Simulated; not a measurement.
Cost and result for the atomization energy of C3H7FN2, SMILES `C=NC(C)(N)F` (13 atoms, 12 bonds).

| atom | x (Å) | y (Å) | z (Å) |
| --- | --- | --- | --- |
| C1 | -1.091 | -1.628 | 0.621 |
| N2 | -0.252 | -1.066 | -0.131 |
| C3 | -0.051 | 0.360 | -0.054 |
| C4 | 1.378 | 0.645 | 0.344 |
| N5 | -0.381 | 0.998 | -1.292 |
| F6 | -0.883 | 0.929 | 0.908 |
| H7 | -1.687 | -1.097 | 1.366 |
| H8 | -1.234 | -2.704 | 0.524 |
| H9 | 1.534 | 1.724 | 0.362 |
| H10 | 2.065 | 0.184 | -0.365 |
| H11 | 1.570 | 0.231 | 1.334 |
| H12 | 0.311 | 0.762 | -1.992 |
| H13 | -1.278 | 0.663 | -1.625 |

Charge 0, multiplicity 1. Geometry: relaxed with PBE0-D4/def2-TZVP. It is one conformer, not always the lowest. Program: an electronic-structure code. All runs use 4 threads of an Arm Neoverse V1 on a shared host. Times are those of one run each, without the atoms' runs, and a repeat can differ threefold. Electronic energies, without spin–orbit coupling; frozen cores. CCSD(T)/CBS adds CCSD(T) − MP2 in def2-TZVPP to the MP2 limit, and its time is that of the two runs behind it. T1 = 0.012. B3LYP takes the VWN-RPA correlation (the form of Gaussian; ORCA's B3LYP/G).

CCSD(T)/CBS is a level of theory with its own doubt, some kJ/mol a heavy atom from the limit and from the frozen cores, so smaller differences don't rank the functionals.

```
                             level  functions  wall time
   PBE-D4/def2-TZVPP (with forces)        284      3.3 s
                PBE0-D4/def2-TZVPP        284      3.8 s
r2SCAN-D4/def2-TZVPP (with forces)        284        6 s
 B3LYP-D4/def2-TZVPP (with forces)        284        6 s
                 B2PLYP/def2-TZVPP        284        8 s
                ωB97X-V/def2-TZVPP        284        9 s
  ωB97M-V/def2-TZVPP (with forces)        284       14 s
                    MP2/def2-QZVPP        552       43 s
                CCSD(T)/def2-TZVPP        284    7.3 min
                 CCSD(T)/CBS(def2)          –      8 min
```

(1) What atomization energy does each give, and how far from CCSD(T)/CBS? (An estimate is asked.)

Answers

(1) Computed: 
| level | atomization (kcal/mol) | difference from CCSD(T)/CBS | per bond |
| --- | --- | --- | --- |
| PBE-D4/def2-TZVPP (with forces) | 1257.6 | 42.2 | 3.5 |
| PBE0-D4/def2-TZVPP | 1225.0 | 9.6 | 0.8 |
| r2SCAN-D4/def2-TZVPP (with forces) | 1216.3 | 0.9 | 0.1 |
| B3LYP-D4/def2-TZVPP (with forces) | 1220.9 | 5.5 | 0.5 |
| B2PLYP/def2-TZVPP | 1205.9 | -9.5 | -0.8 |
| ωB97X-V/def2-TZVPP | 1221.8 | 6.4 | 0.5 |
| ωB97M-V/def2-TZVPP (with forces) | 1223.0 | 7.6 | 0.6 |
| MP2/def2-QZVPP | 1223.8 | 8.4 | 0.7 |
| CCSD(T)/def2-TZVPP | 1180.9 | -34.5 | -2.9 |
| CCSD(T)/CBS(def2) | 1215.4 | 0.0 | 0.0 |

In def2-TZVPP, CCSD(T) changes the Hartree–Fock value by +339.8 kcal/mol (the triples alone add +21.6 kcal/mol) and MP2 changes it by +362.3 kcal/mol; breaking electron pairs costs correlation energy, which Hartree–Fock lacks. From PBE to PBE0 (25 % exact exchange), in def2-TZVPP and without D4, the atomization energy moves by −31.7 kcal/mol: exact exchange takes away binding that semilocal exchange gives to molecules. The D4 term adds +9.2 kcal/mol with B3LYP and +4.9 kcal/mol with PBE0; it sums over pairs of atoms, weighted by their polarisabilities, and B3LYP, whose exchange is more repulsive, gets the larger term.
